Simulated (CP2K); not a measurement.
# PBE/DZVP-MOLOPT-SR-GTH (core potential) run of C2F4 (tetrafluoroethylene)

What is the vertical singlet–triplet gap of C2F4 (tetrafluoroethylene) at PBE/DZVP-MOLOPT-SR-GTH (core potential)? 

The calculation is run with CP2K 2026.2.

### 1 Starting point

C2F4 has 6 atoms, charge 0, and is taken as a singlet. SMILES: `FC(F)=C(F)F`. The shape is that of a PBE0-D4/def2-TZVP optimisation.

Bond lengths: F1–C2 1.310 Å, C2–F3 1.310 Å, C2–C4 1.320 Å, C4–F5 1.310 Å, C4–F6 1.310 Å. Angles: F1–C2–F3 113.3°, F1–C2–C4 123.4°, F3–C2–C4 123.4°, C2–C4–F5 123.4°, C2–C4–F6 123.4°, F5–C4–F6 113.3°.

### 2 A single-point energy at PBE/DZVP-MOLOPT-SR-GTH (core potential)

File run.inp:

```
&FORCE_EVAL
  METHOD QS
  &DFT
    BASIS_SET_FILE_NAME BASIS_MOLOPT
    POTENTIAL_FILE_NAME GTH_POTENTIALS
    &QS
      METHOD GPW
      EPS_DEFAULT 1.0E-10
    &END QS
    &MGRID
      CUTOFF 400
      REL_CUTOFF 50
      NGRIDS 4
    &END MGRID
    &POISSON
      PERIODIC NONE
      POISSON_SOLVER MULTIPOLE
    &END POISSON
    &SCF
      SCF_GUESS ATOMIC
      EPS_SCF 1.0E-06
      MAX_SCF 40
      &OT
        MINIMIZER DIIS
        PRECONDITIONER FULL_ALL
      &END OT
      &OUTER_SCF
        EPS_SCF 1.0E-06
        MAX_SCF 8
      &END OUTER_SCF
    &END SCF
    &XC
      &XC_FUNCTIONAL PBE
      &END XC_FUNCTIONAL
    &END XC
    &PRINT
      &MOMENTS
        PERIODIC F
        REFERENCE COM
        MAX_MOMENT 1
      &END MOMENTS
      &MO_CUBES
        NLUMO 5
        NHOMO -1
        WRITE_CUBE F
      &END MO_CUBES
      &HIRSHFELD OFF
      &END HIRSHFELD
    &END PRINT
  &END DFT
  &SUBSYS
    &CELL
      ABC 9.3 10 8.7
      PERIODIC NONE
    &END CELL
    &COORD
      SCALED T
      F    0.62496774   0.38761500   0.41950000
      C    0.52102151   0.43704500   0.50383333
      F    0.46295699   0.34900500   0.59654598
      C    0.47898925   0.56294500   0.49615517
      F    0.53704301   0.65099500   0.40345402
      F    0.37503226   0.61237500   0.58048851
    &END COORD
    &KIND F
      BASIS_SET DZVP-MOLOPT-SR-GTH-q7
      POTENTIAL GTH-PBE-q7
    &END KIND
    &KIND C
      BASIS_SET DZVP-MOLOPT-SR-GTH-q4
      POTENTIAL GTH-PBE-q4
    &END KIND
  &END SUBSYS
&END FORCE_EVAL
&GLOBAL
  PROJECT run
  RUN_TYPE ENERGY
  PRINT_LEVEL MEDIUM
&END GLOBAL
```

Launch:

```bash
OMP_NUM_THREADS=1 cp2k.psmp -i run.inp > run.out 2>&1
```

The program printed:

```text
CP2K| version string:                                       CP2K version 2026.2
[...]
 GLOBAL| Method name                                                        CP2K
[...]
 GLOBAL| Run type                                                         ENERGY
[...]
 DFT| Spin restricted Kohn-Sham (RKS) calculation                            RKS
 DFT| Multiplicity                                                             1
[...]
 DFT| Charge                                                                   0
[...]
 FUNCTIONAL| PBE:
 QS| Method:                                                                 GPW
[...]
 QS| Density cutoff [a.u.]:                                                200.0
[...]
 QS| Relative density cutoff [a.u.]:                                        25.0
[...]
                             - Atoms:                                          6
[...]
                             - Spherical basis functions:                     78
[...]
 Number of electrons:                                                         36
[...]
     1 OT DIIS     0.15E+00    0.9     0.16886067      -104.8525090799 -1.05E+02
[...]
    28 OT DIIS     0.15E+00    1.0     0.00000093      -108.2876268264 -6.55E-11
  *** SCF run converged in    28 steps ***
[...]
  Overlap energy of the core charge distribution:               0.00000123381205
  Self energy of the core charge distribution:               -283.91974674298183
  Core Hamiltonian energy:                                     81.02232083344481
  Hartree energy:                                             116.73125139427516
  Exchange-correlation energy:                                -22.12145354495511
  Total energy:                                              -108.28762682640492
[...]
                     Mulliken Population Analysis
 #  Atom  Element  Kind  Atomic population                           Net charge
       1     F        1          7.110863                             -0.110863
       2     C        2          3.778236                              0.221764
       3     F        1          7.110885                             -0.110885
       4     C        2          3.778239                              0.221761
       5     F        1          7.110864                             -0.110864
       6     F        1          7.110913                             -0.110913
 # Total charge                             36.000000                 -0.000000
[...]
  Dipole moment [Debye]
    X=  0.4265024E-03 Y= -0.2053887E-03 Z= -0.3223581E-03  Total=      0.0005727
[...]
 HOMO - LUMO gap [eV] :    5.872531
 ENERGY| Total FORCE_EVAL ( QS ) energy [hartree]           -108.287626826404917
[...]
```

Wall time 29 s (1 thread of Arm Neoverse V1, shared host); peak memory 0.69 GiB.

### 3 The triplet, same level

File mol.inp:

```
&FORCE_EVAL
   METHOD QUICKSTEP
   &DFT
      BASIS_SET_FILE_NAME BASIS_MOLOPT
      POTENTIAL_FILE_NAME GTH_POTENTIALS
      MULTIPLICITY 3
      UKS T
      # Quickstep
      &QS
         METHOD GPW
         EPS_DEFAULT 1.0E-10
      &END
      # plane-wave cutoff in Ry
      &MGRID
         CUTOFF 400
         REL_CUTOFF 50
         NGRIDS 4
      &END
      &POISSON
         PERIODIC NONE
         POISSON_SOLVER MULTIPOLE
      &END
      &SCF
         SCF_GUESS ATOMIC
         EPS_SCF 1.0E-06
         MAX_SCF 50
         &OT
            MINIMIZER DIIS
            PRECONDITIONER FULL_ALL
         &END
         &OUTER_SCF
            EPS_SCF 1.0E-06
            MAX_SCF 5
         &END
      &END
      # functional
      &XC
         &XC_FUNCTIONAL PBE
         &END
      &END
      &PRINT
         &MOMENTS
            PERIODIC F
            REFERENCE COM
            MAX_MOMENT 1
         &END
         &MO_CUBES
            NLUMO 5
            NHOMO -1
            WRITE_CUBE F
         &END
         &HIRSHFELD OFF
         &END
      &END
   &END
   # atoms, cell and kinds
   &SUBSYS
      &CELL
         ABC 9.3 10 8.7
         PERIODIC NONE
      &END
      &COORD
         F      1.169200    -1.134500    -0.708000
         C      0.202500    -0.640200     0.025700
         F     -0.337500    -1.520600     0.832300
         C     -0.188400     0.618800    -0.041100
         F      0.351500     1.499300    -0.847600
         F     -1.155200     1.113100     0.692600
      &END
      &TOPOLOGY
         &CENTER_COORDINATES
         &END
      &END
      &KIND F
         BASIS_SET DZVP-MOLOPT-SR-GTH-q7
         POTENTIAL GTH-PBE-q7
      &END
      &KIND C
         BASIS_SET DZVP-MOLOPT-SR-GTH-q4
         POTENTIAL GTH-PBE-q4
      &END
   &END
&END

&GLOBAL
   PROJECT_NAME mol
   RUN_TYPE ENERGY
   PRINT_LEVEL MEDIUM
&END
```

Launch:

```bash
OMP_NUM_THREADS=1 cp2k.psmp -i mol.inp -o mol.out
```

The program printed:

```text
CP2K| version string:                                       CP2K version 2026.2
[...]
 GLOBAL| Method name                                                        CP2K
[...]
 GLOBAL| Run type                                                         ENERGY
[...]
 DFT| Spin unrestricted (spin-polarized) Kohn-Sham calculation               UKS
 DFT| Multiplicity                                                             3
[...]
 DFT| Charge                                                                   0
[...]
 FUNCTIONAL| PBE:
 QS| Method:                                                                 GPW
[...]
 QS| Density cutoff [a.u.]:                                                200.0
[...]
 QS| Relative density cutoff [a.u.]:                                        25.0
[...]
                             - Atoms:                                          6
[...]
                             - Spherical basis functions:                     78
[...]
 Number of electrons:                                                         19
[...]
     1 OT DIIS     0.15E+00    1.6     0.08042289      -105.0912450487 -1.05E+02
[...]
     6 OT DIIS     0.15E+00    1.6     0.00000070      -108.1173132827 -6.35E-09
  *** SCF run converged in     6 steps ***
[...]
  Overlap energy of the core charge distribution:               0.00000123381219
  Self energy of the core charge distribution:               -283.91974674298183
  Core Hamiltonian energy:                                     81.41258043702166
  Hartree energy:                                             116.57854692157542
  Exchange-correlation energy:                                -22.18869513209139
  Total energy:                                              -108.11731328266391
[...]
                     Mulliken Population Analysis
 #  Atom  Element  Kind  Atomic population (alpha,beta) Net charge  Spin moment
       1     F        1         3.586628     3.524957    -0.111585     0.061671
       2     C        2         2.326729     1.450077     0.223194     0.876652
       3     F        1         3.586637     3.524960    -0.111597     0.061676
       4     C        2         2.326731     1.450073     0.223196     0.876658
       5     F        1         3.586629     3.524947    -0.111576     0.061682
       6     F        1         3.586646     3.524987    -0.111633     0.061659
 # Total charge and spin       19.000000    17.000000    -0.000000     2.000000
[...]
  Dipole moment [Debye]
    X=  0.3900251E-03 Y= -0.1929258E-03 Z= -0.3372579E-03  Total=      0.0005505
[...]
 HOMO - LUMO gap [eV] :    5.636744
 ENERGY| Total FORCE_EVAL ( QS ) energy [hartree]           -108.117313282663915
[...]
```

Wall time 96 s (1 thread of Arm Neoverse V1, shared host); peak memory 0.87 GiB.

### 4 Results

At PBE/DZVP-MOLOPT-SR-GTH (core potential):

| quantity | value |
| --- | --- |
| singlet: total energy | -108.28763 Eh |
| singlet: dipole moment | 0.00 D |
| singlet: HOMO energy | -6.13 eV |
| singlet: LUMO energy | -0.26 eV |
| singlet: HOMO–LUMO gap | 5.87 eV |
| triplet: total energy | -108.11731 Eh |
| triplet: dipole moment | 0.00 D |
| triplet: HOMO energy (highest over α and β) | -1.34 eV |
| triplet: ⟨S²⟩ | 2.006 |
| vertical energy of the triplet above the singlet | 4.634 eV |

At this shape the triplet lies 4.63 eV (107 kcal/mol) above the singlet.
